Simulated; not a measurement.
Born–Oppenheimer molecular dynamics of C4H11NO (17 atoms, charge 0, multiplicity 1). It starts from a relaxed structure.

Method: RKS BHLYP-D4/STO-3G.

```yaml
ensemble: NVT, Langevin thermostat
time_step: 0.5 fs
steps_asked: 166
set_temperature: 400 K
friction: 0.005 /fs
seed: 682578
```

First frame:

```xyz
17
Properties=species:S:1:pos:R:3
C -0.086 -2.175 -0.378
C 0.979 -1.112 -0.037
C 0.367 0.207 0.532
O 1.365 1.043 1.157
N -0.274 0.986 -0.580
C -1.141 2.065 -0.019
H 0.394 -3.095 -0.716
H -0.750 -1.831 -1.173
H -0.692 -2.407 0.500
H 1.566 -0.870 -0.928
H 1.663 -1.511 0.717
H -0.349 -0.047 1.340
H 1.891 1.363 0.357
H -0.902 0.328 -1.093
H -1.579 2.639 -0.842
H -1.954 1.686 0.618
H -0.517 2.732 0.584
```

Task: How far do the bonds stretch over the last three quarters of this one trajectory? (Pairs bonded in most of those frames.)

Result: 
```
  bond  mean (Å)  spread (Å)  shortest  longest
 C1–C2     1.548       0.024      1.50     1.59
 C1–H7     1.096       0.024      1.05     1.14
 C1–H8     1.094       0.010      1.07     1.12
 C1–H9     1.094       0.018      1.06     1.13
 C2–C3     1.569       0.027      1.52     1.62
C2–H10     1.095       0.024      1.04     1.14
C2–H11     1.096       0.011      1.07     1.12
 C3–O4     1.451       0.019      1.42     1.49
 C3–N5     1.500       0.022      1.45     1.53
C3–H12     1.115       0.036      1.06     1.17
O4–H13     1.010       0.011      0.98     1.04
 N5–C6     1.497       0.019      1.46     1.53
N5–H14     1.046       0.018      1.01     1.08
C6–H15     1.096       0.020      1.06     1.13
C6–H16     1.103       0.023      1.06     1.15
C6–H17     1.097       0.023      1.06     1.14
```

Mean temperature of the second half: 251 K. The mean temperature of the second half is 37 % below the set value. A run of 0.083 ps of so small a system gives no equilibrium averages. Limits of this set-up: minimal basis.

Time of the run: 8.3 min on 1 thread of Arm Neoverse V1, on a shared host, peak memory 0.096 GiB.
